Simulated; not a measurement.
**Si₂N (quartet): inputs that go wrong at a displaced geometry (v2)**

4 inputs are run for Si₂N (quartet) as typed; the log has to tell whether the result can be used and what must change.

Program: an electronic-structure code, Gaussian basis. Level of theory: the settings change from run to run. These are calculated values, not measurements.

22 further runs of the same task are left out: 1 for a known fault of the program, 10 that didn't finish, 11 set aside as unsound or not needed. Runs told in other sessions of the task aren't counted.

## 1. The system

The geometry is a PBE0/def2-TZVP stationary point (not a proven minimum) with its atoms shifted at random (size 0.100 Å).

3 atoms, charge 0, spin multiplicity 4.

Atoms are counted from 1 here; the program's logs count them from 0.

Bond lengths: N1–Si2 1.680 Å, Si2–Si3 2.237 Å. Angles: N1–Si2–Si3 172.3°.

## 2. Attempt 1

The input, in.yaml:

```yaml
crystal:
  periodic: [false, false, false]
  atoms:
    - {symbol: N, position_ang: [0.084376, 0.005225, -1.859902]}
    - {symbol: Si, position_ang: [-0.080498, 0.013599, -0.187809]}
    - {symbol: Si, position_ang: [-0.003878, -0.018825, 2.047711]}
basis:
  gaussian: {orbitals: cc-pVDZ}
magnetization: {spin_polarized: false, initial_magnetization: 3}
correlation: {method: ccsd(t), electrons: all}
```

Command:

```console
dft run in.yaml --threads 1 --pin off --events-out ev --progress --plain --max-ram 2393MiB
```

The program printed:

```text
Error: YAML parse error: error: line 10 column 23: unknown variant `ccsd(t)`, expected one of mp2, rpa, ccsd, ccsd_t, bccd, bccd_t, ccsdt, ccsdt_q, ccsdt_q_b, ccsdtq, fci, sc_nevpt2, fic_nevpt4_sd, fic_mrcisd_q, fic_mrcisd_q_relaxed
  --> <input>:10:23
   |
 8 |   gaussian: {orbitals: cc-pVDZ}
 9 | magnetization: {spin_polarized: false, initial_magnetization: 3}
10 | correlation: {method: ccsd(t), electrons: all}
   |                       ^ unknown variant `ccsd(t)`, expected one of mp2, rpa, ccsd, ccsd_t, bccd, bccd_t, ccsdt, ccsdt_q, ccsdt_q_b, ccsdtq, fci, sc_nevpt2, fic_nevpt4_sd, fic_mrcisd_q, fic_mrcisd_q_relaxed
```

Run time: 0.03 s. Hardware: 1 thread of Arm Neoverse V1, shared host.

**Diagnosis.** The run was refused. The method's name isn't one that the program knows. Fix: name one from the list in the message.

## 3. Attempt 2

The input, in.yaml:

```yaml
crystal:
  periodic: [false, false, false]
  atoms:
    - {symbol: N, position_ang: [0.084376, 0.005225, -1.859902]}
    - {symbol: Si, position_ang: [-0.080498, 0.013599, -0.187809]}
    - {symbol: Si, position_ang: [-0.003878, -0.018825, 2.047711]}
basis:
  gaussian: {orbitals: cc-pVDZ}
magnetization: {spin_polarized: false, initial_magnetization: 3}
hamiltonian: {xc: r2scan}
correlation: {method: fic_mrcisd_q, electrons: outside_noble_gas, active_space: {window: {electrons: 5, orbitals: 5}}}
```

Launched as before.

The program printed:

```text
Error: invalid value for `correlation.active_space`: it starts from restricted Hartree–Fock orbitals; set hamiltonian.xc: hf without magnetization.spin_polarized
```

It took 0.03 s on 1 thread of Arm Neoverse V1, shared host.

What is wrong: The run was refused. An active space is asked on a functional's orbitals. Cure: start from Hartree-Fock.

## 4. Attempt 3

The input, in.yaml:

```yaml
crystal:
  periodic: [false, false, false]
  atoms:
    - {symbol: N, position_ang: [0.084376, 0.005225, -1.859902]}
    - {symbol: Si, position_ang: [-0.080498, 0.013599, -0.187809]}
    - {symbol: Si, position_ang: [-0.003878, -0.018825, 2.047711]}
basis:
  gaussian: {orbitals: def2-mTZVP}
magnetization: {spin_polarized: false, initial_magnetization: 3}
correlation: {method: full_ci, electrons: outside_noble_gas}
```

The command is unchanged.

The program printed:

```text
Error: YAML parse error: error: line 10 column 23: unknown variant `full_ci`, expected one of mp2, rpa, ccsd, ccsd_t, bccd, bccd_t, ccsdt, ccsdt_q, ccsdt_q_b, ccsdtq, fci, sc_nevpt2, fic_nevpt4_sd, fic_mrcisd_q, fic_mrcisd_q_relaxed
  --> <input>:10:23
   |
 8 |   gaussian: {orbitals: def2-mTZVP}
 9 | magnetization: {spin_polarized: false, initial_magnetization: 3}
10 | correlation: {method: full_ci, electrons: outside_noble_gas}
   |                       ^ unknown variant `full_ci`, expected one of mp2, rpa, ccsd, ccsd_t, bccd, bccd_t, ccsdt, ccsdt_q, ccsdt_q_b, ccsdtq, fci, sc_nevpt2, fic_nevpt4_sd, fic_mrcisd_q, fic_mrcisd_q_relaxed
```

Wall time 0.03 s (1 thread of Arm Neoverse V1, shared host).

**Diagnosis.** The run was refused. The method's name isn't one that the program knows. Fix: name one from the list in the message.

## 5. Attempt 4

The input, in.yaml:

```yaml
crystal:
  periodic: [false, false, false]
  atoms:
    - {symbol: N, position_ang: [0.084376, 0.005225, -1.859902]}
    - {symbol: Si, position_ang: [-0.080498, 0.013599, -0.187809]}
    - {symbol: Si, position_ang: [-0.003878, -0.018825, 2.047711]}
basis:
  gaussian: {orbitals: cc-pVDZ}
correlation: {active_space: {window: {electrons: 5, orbitals: 5}}}
magnetization: {spin_polarized: true, initial_magnetization: 3}
```

Same command.

The program printed:

```text
Error: invalid value for `correlation.active_space`: it starts from restricted Hartree–Fock orbitals; set hamiltonian.xc: hf without magnetization.spin_polarized
```

Wall time 0.03 s (1 thread of Arm Neoverse V1, shared host).

**Diagnosis.** The run was refused. An active space is asked on unrestricted orbitals. Fix: drop spin_polarized: true.

## 6. How the runs ended

| attempt | level | ended | cause | time |
| --- | --- | --- | --- | --- |
| 1 | 'ccsd(t)'/cc-pVDZ | refused | the method's name isn't one that the program knows | 0.03 s |
| 2 | MRCISD+Q(5,5)/cc-pVDZ | refused | an active space is asked on a functional's orbitals | 0.03 s |
| 3 | 'full_ci'/def2-mTZVP | refused | the method's name isn't one that the program knows | 0.03 s |
| 4 | CASSCF(5,5)/cc-pVDZ | refused | an active space is asked on unrestricted orbitals | 0.03 s |

4 refused.
